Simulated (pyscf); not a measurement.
H₃C–InH₂ + water (H₂O) -> methane (CH₄) + HO–InH₂, a four-centre exchange (singlet surface; C–In, H–O broken, C–H, In–O formed). Single points on ωB97X-D3(BJ)/def2-SVP structures (PySCF, gas phase). Correlated levels are frozen-core, on RHF or UHF. ΔMP2 is the change of the MP2 total energy from the triple- to the quadruple-zeta basis. Energies in kJ/mol from the separated reactants.

Small-basis levels: PySCF, no dispersion term, spherical d functions. AM1 to PM7: differences of heats of formation from MOPAC, which are fitted to 298 K values and so differ in kind from electronic energies by zero-point and thermal terms. Cost: rough CPU time at the saddle relative to B3LYP/6-31G*+LANL2DZ, from one job on a shared machine.

```
level                             barrier  reaction energy        cost
--------------------------------  -------  ---------------  ----------
HF/6-31G*+LANL2DZ                    92.5            -97.4         0.1
SVWN5/6-31G*+LANL2DZ                -45.8           -105.6         0.8
BP86/6-31G*+LANL2DZ                   1.0           -112.1           1
B3LYP/LANL2DZ                         7.5           -124.6         0.9
M06-2X/6-31G*+LANL2DZ                18.9            -96.6           2
B3LYP/def2-SVP                       35.8            -82.5           2
AM1                                 138.0            +89.2           –
CCSD(T)/def2-TZVPP + ΔMP2(QZVPP)     52.4            -66.1           –
```

Against the last row the barrier runs from -98.2 (SVWN5/6-31G*+LANL2DZ) to +85.6 kJ/mol (AM1). At SVWN5/6-31G*+LANL2DZ this geometry lies under one side, so the entry may be no barrier of that level: it is a single point on another level's saddle. CCSD(T)/def2-TZVPP + ΔMP2(QZVPP) has limits of its own. On the reactant side the descent ends in an adduct with a In–O contact, 56.1 kJ/mol under the separated species and 101.7 kJ/mol under the saddle at ωB97X-D3(BJ)/def2-TZVP. What is counted as formed (In–O) is already present as a longer contact in the reactant adduct; forming that adduct is a step of its own. This is the saddle that the search found; another between the same sides may lie lower. The CCSD(T) − MP2 part came from the unnamed code, without density fitting, on the same reference. The frozen core leaves the outer d or s,p core shells of the metals and heavy elements correlated in the MP2 and CC values, and def2-TZVPP describes them poorly, which can shift differences by a few kcal/mol. In the def2 sets elements past Kr carry core potentials, without spin-orbit coupling.
